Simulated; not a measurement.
A run for the program: R-CCSD(T)/aug-cc-pV(Q+d)Z on CH4 (SMILES C). Files ending in .json are basis or fitting sets from the Basis Set Exchange.

Input:
```yaml
crystal:
  periodic: [false, false, false]
  atoms:
    - {symbol: C, position_ang: [-0.04973676, 0.02689020, 0.19316602]}
    - {symbol: H, position_ang: [0.14767228, -1.00240506, 0.48963503]}
    - {symbol: H, position_ang: [-0.99911758, 0.35233577, 0.61571593]}
    - {symbol: H, position_ang: [0.75132934, 0.66743643, 0.55963636]}
    - {symbol: H, position_ang: [-0.09599579, 0.08912378, -0.89311585]}
basis:
  gaussian:
    orbitals: aug-cc-pV_Q+d_Z.json
magnetization: {spin_polarized: false}
correlation: {method: ccsd_t, electrons: outside_noble_gas}
scf: {lower_state_search: off}
```

Program output:

```
WARN dft: RAYON_NUM_THREADS=2 ignored (pool sized by the plan → 2); use --threads N
Functional definition: HF
these checks for a lower state are left out or cut short: stability, starts, cluster_reference, orbital_swaps, neighbouring_geometries, increment
integrals: 1.90 GiB planned
1535 factors; integrals over basis functions are off by at most 6.6e-4 eV
mean field: 0.85 GiB planned
mean field evaluation 1: about -1092.8820 eV, gradient 2.5e1 eV
mean field evaluation 2: about -1092.8817 eV, gradient 2.5e1 eV
mean field evaluation 4: about -1094.3258 eV, gradient 1.6e0 eV
mean field evaluation 8: about -1094.3384 eV, gradient 2.3e-4 eV
mean field -1094.33837764 eV, -40.2161936090 hartree, gradient 8.9e-7 eV, S^2 0.000000; 0 other end points of the search recorded, 0 dependent functions left out
1 core orbitals not correlated
reference -1094.33837764 eV, -40.2161936090 hartree; 4, 4 occupied and 259, 259 virtual orbitals, 1535 factors
second order -5.74591544 eV of doubles, -0.00000000 eV of singles
coupled cluster: 2.13 GiB planned
cycle   1  -6.05009011 eV  change   -3.0e-1 eV  update   4.4e-2
cycle   2  -6.20018261 eV  change   -1.5e-1 eV  update   1.3e-2
cycle   3  -6.21872212 eV  change   -1.9e-2 eV  update   4.0e-3
cycle   4  -6.21810627 eV  change    6.2e-4 eV  update   8.5e-4
cycle   5  -6.21826761 eV  change   -1.6e-4 eV  update   2.0e-4
cycle   6  -6.21827706 eV  change   -9.5e-6 eV  update   5.9e-5
cycle   7  -6.21826500 eV  change    1.2e-5 eV  update   1.3e-5
cycle   8  -6.21827249 eV  change   -7.5e-6 eV  update   3.4e-6
perturbative correction -0.19089019 eV, -0.0070150853 hartree
Total energy: -1100.74754032 eV, -40.4517259934 hartree
Checks for a lower state left out: stability, starts, cluster_reference, orbital_swaps, neighbouring_geometries, increment
```

Self-consistency was reached.

Cost: roughly 4 core-minutes.
